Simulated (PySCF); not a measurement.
# Excitation energies in several basis sets

trans-2-butenoic acid, C4H6O2.
Z-matrix (Å and degrees, PBE0-D3(BJ)/def2-SVP geometry), rows numbered from 1:
```
C 
C   1  1.4865
C   2  1.3397  1  125.16
C   3  1.4736  2  124.11  1  -179.95
O   4  1.2063  3  124.03  2  -179.71
O   4  1.3451  3  113.87  2     0.41
H   1  1.1030  2  110.62  3  -120.19
H   1  1.0991  2  112.16  3     1.12
H   1  1.1028  2  110.62  3   122.48
H   2  1.0961  1  117.17  3   179.97
H   3  1.0934  2  121.82  1     0.02
H   6  0.9686  4  105.79  3  -179.80
```

TDDFT with PBE0 (PySCF), vertical singlets, core orbitals frozen in the response, spherical d and f functions. One conformer (not necessarily the lowest) at the PBE0-D3(BJ)/def2-SVP geometry, without solvent, vibrations or thermal averaging.

Q: Compare 6-31G*, def2-SVP, def2-SVPD and def2-TZVP for this molecule.

A: 

| basis | functions | diffuse | S1 (eV) | S2 (eV) | S3 (eV) | S4 (eV) | S5 (eV) | LUMO (eV) | α (au) |
| --- | --- | --- | --- | --- | --- | --- | --- | --- | --- |
| 6-31G* | 96 | no | 4.93 | 6.48 | 7.13 | 7.64 | 8.11 | -0.88 | 48.5 |
| def2-SVP | 114 | no | 4.91 | 6.46 | 7.10 | 7.52 | 8.04 | -1.08 | 50.0 |
| def2-SVPD | 174 | yes | 4.94 | 6.26 | 7.03 | 7.41 | 7.43 | -1.35 | 59.8 |
| def2-TZVP | 222 | no | 4.92 | 6.31 | 7.03 | 7.44 | 7.99 | -1.25 | 57.0 |

States are compared by their number. Against the only diffuse basis here (def2-SVPD, itself not a converged limit), sets without diffuse functions differ by up to 0.03 eV in S1 and 0.67 eV in S5. State by state, the largest deviation of a set without diffuse functions is S1 0.03, S2 0.22, S3 0.10, S4 0.24, S5 0.67 eV. The same number needn't mean the same state in each row. Against def2-SVPD the polarisability deviates by -19% in 6-31G*, -17% in def2-SVP, -5% in def2-TZVP.

Wall time of the runs with 12 atoms in the input: TDDFT PBE0/6-31G*, 9.7 s; TDDFT PBE0/def2-SVP, 12 s; TDDFT PBE0/def2-TZVP, 31 s; TDDFT PBE0/def2-SVPD, 77 s. They ran on one thread of Arm Neoverse V1 or Intel Xeon Platinum 8488C. Each time covers all that its run computed. The hosts were shared with other jobs, which can slow a run.
